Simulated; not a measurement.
A run for the program: U-B3LYP/cc-pVTZ on NH, 2S+1 = 3, a point of a bond scan (R = 4.168 Å).

Input:
```yaml
crystal:
  periodic: [false, false, false]
  atoms:
    - {symbol: N, position_ang: [-0.00000000, -0.00000000, -0.13023578]}
    - {symbol: H, position_ang: [0.00000000, 0.00000000, 4.03730926]}
basis:
  gaussian:
    orbitals: cc-pVTZ
hamiltonian:
  xc: {name: B3LYP}
magnetization: {spin_polarized: true, initial_magnetization: 2}
```

The head of its log:

```
WARN dft: RAYON_NUM_THREADS=1 ignored (pool sized by the plan → 1); use --threads N
Functional definition: B3LYP
integrals: 0.00 GiB planned
235 factors; their error is unknown
mean field: 0.07 GiB planned
mean field evaluation 1: about -1486.1659 eV, gradient 2.8e1 eV
mean field evaluation 2: about -1472.4095 eV, gradient 5.0e1 eV
```

Problem. What total energy does the run end on?

Solution. -55.1040 hartree. Its determinant has ⟨S²⟩ = 3.00, a mixture of spin states.
